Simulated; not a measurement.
System: hcp Re. Method: PBE0 (PAW).

Input file:

Input:
```yaml
crystal:
  lattice:
    - [1.3749298279, -2.3814483187, 0.0]
    - [1.3749298279, 2.3814483187, 0.0]
    - [0.0, 0.0, 4.4435726221]
  atoms:
    - { symbol: Re, position: [0.3333333333, 0.6666666667, 0.25] }
    - { symbol: Re, position: [0.6666666667, 0.3333333333, 0.75] }
basis:
  ecutwfc: 460
  ecutrho_ratio: 4
  xc_grid: 2
kpoints:
  mp_grid: { grid: [12, 12, 6] }
hamiltonian:
  xc: pbe0
  dispersion: none
  pseudopotentials: { kind: paw }
scf:
  occupations: { method: fermi_dirac, width: 0.05 }
  convergence: { dr2_threshold: 0.0000000002 }
output:
  forces: true
  stress: true
  eigenvalues: true
```

Output (set-up and result lines):

```
WARN output.stress: scf.exx.energy_threshold = 1e-6 eV is looser than the 2e-8 eV advised for a stress under a hybrid functional (1e-8 eV for each atom of the …
Crystal: 2 atoms, lattice volume = 29.099 Å³
Basis set: ecut = 460 eV, 663 PW (Γ), exchange–correlation on 40×40×64 points (8 copies of the dense FFT grid, shifted against one another)
Bands: 19, of which v1, the nominal top of the filled ones, is band 15 counted from 1 (14 counted from 0)
Symmetry: 24 space group operations
Space group: P63/mmc (ITA 194), of the structure as read, at distance tolerance 3.1e-5 Å
k-points: 76 of 864
Functional: x = pbe(κ = 0.804, μ = 0.2195149727645171), c = pbe(β = 0.06672455060314922), warm-up for x = 0.75 pbe(κ = 0.804, μ = 0.2195149727645171) + 0.25 exact, c = pbe(β = 0.06672455060314922)
SCF iter   1: F=—  HF=-21736.132287 eV  |F-HF|=—  |Δ(HF+E_count)|=         —  Δρ=9.47e-3  dr2=1.12e-2
SCF iter   2: F=—  HF=-21736.133061 eV  |F-HF|=—  |Δ(HF+E_count)|=   7.73e-4  Δρ=5.44e-3  dr2=3.65e-3
  ...
SCF 1 converged in 7 iterations: F = -21736.133591 eV  dr2 = 5.96e-11
Crystal: 2 atoms, lattice volume = 29.099 Å³
Initial density: handed on by an earlier stage of this run
Functional: x = 0.75 pbe(κ = 0.804, μ = 0.2195149727645171) + 0.25 exact, c = pbe(β = 0.06672455060314922)
SCF 2 converged in 7 iterations: F = -21732.993808 eV  dr2 = 2.40e-12
Crystal: 2 atoms, lattice volume = 29.099 Å³
SCF 3 converged in 6 iterations: F = -21733.004701 eV  dr2 = 5.57e-11
Crystal: 2 atoms, lattice volume = 29.099 Å³
SCF 4 converged in 5 iterations: F = -21733.006587 eV  dr2 = 1.07e-11
Crystal: 2 atoms, lattice volume = 29.099 Å³
SCF 5 converged in 4 iterations: F = -21733.008062 eV  dr2 = 1.41e-10
Crystal: 2 atoms, lattice volume = 29.099 Å³
Crystal: 2 atoms, lattice volume = 29.099 Å³
SCF 7 converged in 8 iterations: F = -21733.008844 eV  dr2 = 1.77e-10
Crystal: 2 atoms, lattice volume = 29.099 Å³
SCF iter   1: F=—  HF=-21733.008844 eV  |F-HF|=—  |Δ(HF+E_count)|=         —  Δρ=1.29e-6  dr2=1.15e-10
SCF iter   2: F=-21733.008844 eV  HF=-21733.008844 eV  |F-HF|=1.09e-11  |Δ(HF+E_count)|=  7.28e-12  Δρ=7.21e-7  dr2=3.32e-11
SCF 8 converged in 2 iterations: F = -21733.008844 eV  dr2 = 3.32e-11
Free energy (F): -21733.008844 eV
Internal energy: -21733.007490 eV  (E = F + TS)
E sigma→0 (E₀):  -21733.008167 eV
Fermi energy:    24.061490 eV
--- Forces (eV/Å), atoms counted from 1 ---
  atom   1  Re     0.00000000     0.00000000     0.00000000
  atom   2  Re     0.00000000     0.00000000     0.00000000
--- Stress (GPa, compression-positive) ---
        0.012212       0.000000       0.000000
        0.000000       0.012212       0.000000
        0.000000       0.000000       0.005264
  P = ⅓ Tr σ = 0.0099 GPa (0.099 kbar)
```

The PAW data were made under PBE.
